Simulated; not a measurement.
Breaking the C1–N2 bond in CHN (SMILES C#N) (multiplicity 1 held, fragments rigid). Energies count from the point at 1.146 Å.
Geometry at that point (charge 0, multiplicity 1):
```xyz
3

C      0.0000     0.0000    -0.4969
N      0.0000     0.0000     0.6493
H      0.0000     0.0000    -1.5636
```

R- and RO- levels are restricted; in cc, def2 and unpolarised 6-31G sets they are followed outwards from rest. Unrestricted levels (U-) break spin symmetry where that is lower. Curves can end on different states.

Correlated levels freeze the cores.

Run with an electronic-structure code (Gaussian basis) for Hartree–Fock, density functionals and correlated methods. Each number belongs to the level named beside it.

**Question.** One of these levels gives 132.71 kcal/mol for the energy at R = 3.668 Å. Which one is it?
A. U-SCS-MP2/cc-pVDZ
B. U-HF/cc-pVDZ
C. R-MP2/cc-pVDZ
D. R-CCSD(T)/cc-pVDZ

**Answer.** B, U-HF/cc-pVDZ. The others give 319.41 (R-MP2/cc-pVDZ), 229.76 (U-SCS-MP2/cc-pVDZ), 172.53 (R-CCSD(T)/cc-pVDZ). Restricted coupled cluster breaks down this far out (T1 is 0.19 and the triples correction has grown to −0.33 hartree, from −0.012 at 1.146 Å), so the R-CCSD(T) value is a failure of the method and not the bond's true energy.

Doubts at one or more of the structures used: a spin-contaminated determinant (U-HF/cc-pVDZ, U-SCS-MP2/cc-pVDZ); a restricted determinant that unrestricted orbitals would lower (R-MP2/cc-pVDZ, R-CCSD(T)/cc-pVDZ); other coupled-cluster roots lie near (R-CCSD(T)/cc-pVDZ); T1 above 0.05 (R-CCSD(T)/cc-pVDZ).

The program is a quantum-chemistry and plane-wave code.
